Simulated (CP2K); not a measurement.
# C2H6N (SMILES CC[NH]): a first try and a second

Aim: energy and gradient of C2H6N at MNDOD.

The calculation is run with CP2K 2026.2.

1 further run of the same task is left out (it didn't finish).

## (1) The structure to begin with

The species is C2H6N (9 atoms), meant as a doublet with charge 0. As SMILES, `CC[NH]`. The shape is that of a GFN2-xTB optimisation. This is one conformer, not always the lowest.

Bond lengths: C1–C2 1.523 Å, C2–N3 1.393 Å, C1–H4 1.086 Å, C1–H5 1.087 Å, C1–H6 1.086 Å, C2–H7 1.110 Å, C2–H8 1.110 Å, N3–H9 1.018 Å. Some angles: C1–C2–N3 111.8°, C1–C2–H7 109.9°, C1–C2–H8 109.7°, N3–C2–H7 111.0°, N3–C2–H8 110.7°, C2–C1–H4 109.8°, C2–C1–H5 110.6°, C2–C1–H6 109.8°, C2–N3–H9 111.4°, H7–C2–H8 103.4°.

## (2) Try one

mol.inp reads:

```
&GLOBAL
  PROJECT_NAME mol
  RUN_TYPE SCF
  PRINT_LEVEL MEDIUM
&END GLOBAL

&FORCE_EVAL
  METHOD Quickstep
  &DFT
    MULTIPLICITY 2
    UKS T
    &QS
      METHOD MNDOD
      EPS_DEFAULT 1.0E-10
      &SE
        &COULOMB
          CUTOFF [angstrom] 50
          RC_RANGE [angstrom] 0
        &END COULOMB
        &EXCHANGE
          CUTOFF [angstrom] 50
          RC_RANGE [angstrom] 0
        &END EXCHANGE
      &END SE
    &END QS
    &POISSON
      PERIODIC NONE
      POISSON_SOLVER ANALYTIC
    &END POISSON
    &SCF
      SCF_GUESS ATOMIC
      EPS_SCF 1.0E-06
      MAX_SCF 50
      &OT
        MINIMIZER CG
        PRECONDITIONER FULL_SINGLE_INVERSE
      &END OT
      &OUTER_SCF
        EPS_SCF 1.0E-06
        MAX_SCF 10
      &END OUTER_SCF
    &END SCF
    &PRINT
      &MOMENTS
        PERIODIC F
        REFERENCE COM
        MAX_MOMENT 1
      &END MOMENTS
      &MO_CUBES
        NLUMO 1
        NHOMO -1
        WRITE_CUBE F
      &END MO_CUBES
      &HIRSHFELD OFF
      &END HIRSHFELD
    &END PRINT
  &END DFT
  &SUBSYS
    &CELL
      ABC 19 18.9 19.4
      PERIODIC NONE
    &END CELL
    &COORD
      UNIT bohr
      C     -1.0769549     1.2476350    -1.0921483
      C      0.7451001    -0.6120634     0.1359658
      N      0.0783480    -1.1347616     2.6291571
      H     -2.9825925     0.4861320    -1.0494972
      H     -0.5353972     1.6080435    -3.0409662
      H     -1.0728920     3.0175336    -0.0515706
      H      2.7036501     0.1287848     0.0223744
      H      0.8261127    -2.3761983    -0.9955644
      H      1.3146447    -2.3650867     3.4422495
    &END COORD
    &TOPOLOGY
      &CENTER_COORDINATES
      &END CENTER_COORDINATES
    &END TOPOLOGY
  &END SUBSYS
  &PRINT
    &FORCES ON
    &END FORCES
  &END PRINT
&END FORCE_EVAL
```

Started as:

```bash
OMP_NUM_THREADS=1 cp2k.psmp -i mol.inp > mol.out 2>&1
```

The log of the run:

```text
*******************************************************************************
 *   ___                                                                       *
 *  /   \                                                                      *
 * [ABORT]                                                                     *
 *  \___/                    invalid value for enumeration:SCF                 *
 *    |                                                                        *
 *  O/|                                                                        *
 * /| |                                                                        *
 * / \                                     input/input_enumeration_types.F:215 *
 *******************************************************************************

 ===== Routine Calling Stack =====

            4 val_create_parsing
            3 section_vals_parse
            2 section_vals_parse
            1 read_input
```

Run time: 0.78 s. Hardware: 1 thread of Intel Xeon 6975P-C (Granite Rapids), shared host; peak memory 0.16 GiB.

## (3) Diagnosis

The input was rejected.

The log says `\___/                    invalid value for enumeration:SCF`. Cause: unknown run type.

## (4) Try two

qs.inp reads:

```
&GLOBAL
    PROJECT_NAME qs
    RUN_TYPE ENERGY_FORCE
    PRINT_LEVEL MEDIUM
&END GLOBAL

&FORCE_EVAL
    METHOD QS
    &DFT
        CHARGE 0
        MULTIPLICITY 2
        UKS T
        ! Quickstep
        &QS
            METHOD MNDOD
            EPS_DEFAULT 1.0E-08
            &SE
                &COULOMB
                    CUTOFF [angstrom] 50
                    RC_RANGE [angstrom] 0
                &END COULOMB
                &EXCHANGE
                    CUTOFF [angstrom] 50
                    RC_RANGE [angstrom] 0
                &END EXCHANGE
            &END SE
        &END QS
        &POISSON
            PERIODIC NONE
            POISSON_SOLVER ANALYTIC
        &END POISSON
        &SCF
            SCF_GUESS ATOMIC
            EPS_SCF 1.0E-06
            MAX_SCF 50
            &OT ON
                MINIMIZER CG
                PRECONDITIONER FULL_SINGLE_INVERSE
            &END OT
            &OUTER_SCF
                EPS_SCF 1.0E-06
                MAX_SCF 10
            &END OUTER_SCF
        &END SCF
        &PRINT
            &MOMENTS
                PERIODIC F
                REFERENCE COM
                MAX_MOMENT 1
            &END MOMENTS
            &MO_CUBES
                NLUMO 1
                NHOMO -1
                WRITE_CUBE F
            &END MO_CUBES
            &HIRSHFELD OFF
            &END HIRSHFELD
        &END PRINT
    &END DFT
    &SUBSYS
        ! box in angstrom
        &CELL
            ABC [angstrom] 19 18.9 19.4
            PERIODIC NONE
        &END CELL
        &COORD
            UNIT bohr
            C     -1.0769549     1.2476350    -1.0921483
            C      0.7451001    -0.6120634     0.1359658
            N      0.0783480    -1.1347616     2.6291571
            H     -2.9825925     0.4861320    -1.0494972
            H     -0.5353972     1.6080435    -3.0409662
            H     -1.0728920     3.0175336    -0.0515706
            H      2.7036501     0.1287848     0.0223744
            H      0.8261127    -2.3761983    -0.9955644
            H      1.3146447    -2.3650867     3.4422495
        &END COORD
        &TOPOLOGY
            &CENTER_COORDINATES
            &END CENTER_COORDINATES
        &END TOPOLOGY
    &END SUBSYS
    ! extra output
    &PRINT
        &FORCES ON
        &END FORCES
    &END PRINT
&END FORCE_EVAL
```

Started as:

```bash
OMP_NUM_THREADS=1 cp2k.psmp -i qs.inp > qs.out 2>&1
```

The log of the run:

```text
CP2K| version string:                                       CP2K version 2026.2
[...]
 GLOBAL| Method name                                                        CP2K
[...]
 GLOBAL| Run type                                                   ENERGY_FORCE
[...]
                             - Atoms:                                          9
[...]
                             - Spherical basis functions:                     18
[...]
 Number of electrons:                                                         10
[...]
     1 OT CG       0.80E-01    0.0     0.18606041       -15.5859423943 -1.56E+01
[...]
    14 OT CG       0.59E+00    0.0     0.00000082       -20.1082831456 -2.67E-10
  *** SCF run converged in    14 steps ***
  Core-core repulsion energy [eV]:                           1033.29150420661745
  Core Hamiltonian energy [eV]:                              -835.07320885737772
  Two-electron integral energy [eV]:                        -1490.78501344355868
  Electronic energy [eV]:                                   -1580.46571557915695
  Total energy [eV]:                                         -547.17421137253939
  Atomic reference energy [eV]:                               548.28233304392541
  Heat of formation [kcal/mol]:                                25.55389483119123
[...]
 SE_DIPOLE| Moment [Debye]         -1.20869630       0.48876570       0.97859512
 SE_DIPOLE| Derivative [a.u.]       0.00000000       0.00000000       0.00000000
 *** WARNING in qs_scf_post_se.F:140 :: Printing of MO cube files not ***
 *** implemented for Semi-Empirical method.                           ***
 ENERGY| Total FORCE_EVAL ( QS ) energy [hartree]            -20.108283145724730
 FORCES| Atomic forces [hartree/bohr]
 FORCES|   Atom     x               y               z               |f|
 FORCES|      1  3.91235064E-03 -5.81121557E-03  8.06985315E-03   1.06864046E-02
 FORCES|      2  1.67627411E-02  1.84429726E-03 -3.57245710E-02   3.95048844E-02
 FORCES|      3 -8.73663945E-03 -1.64684716E-02  5.68468950E-02   5.98256542E-02
 FORCES|      4 -1.89857248E-02 -4.66943070E-03 -3.43340024E-03   1.98506818E-02
 FORCES|      5  3.97768130E-03  3.34968989E-03 -1.60731496E-02   1.68934457E-02
 FORCES|      6 -1.13337288E-03  1.86762896E-02  5.86554218E-03   1.96084908E-02
 FORCES|      7  1.15061055E-02  6.71726779E-03 -8.97814440E-04   1.33535845E-02
 FORCES|      8 -1.32538457E-03 -1.07176122E-02 -8.02065805E-03   1.34519445E-02
 FORCES|      9 -5.97775675E-03  7.07918546E-03 -6.63269704E-03   1.13947844E-02
 FORCES| Sum     2.13370988E-16 -1.00613962E-16  9.99200722E-16
 FORCES| Total atomic force                                       1.02667056E-15
[...]
```

It took 1.7 s on 1 thread of Intel Xeon 6975P-C (Granite Rapids), shared host; peak memory 0.18 GiB.

## (5) What came out

Level: MNDOD.

```
                                 quantity          value
                             total energy   -20.10828 Eh
                            dipole moment         1.63 D
heat of formation at this unrelaxed shape  25.6 kcal/mol
                 largest force on an atom     3.076 eV/Å
```

In words: The largest force is 3.08 eV/Å: the shape isn't a stationary point for this species at this level.
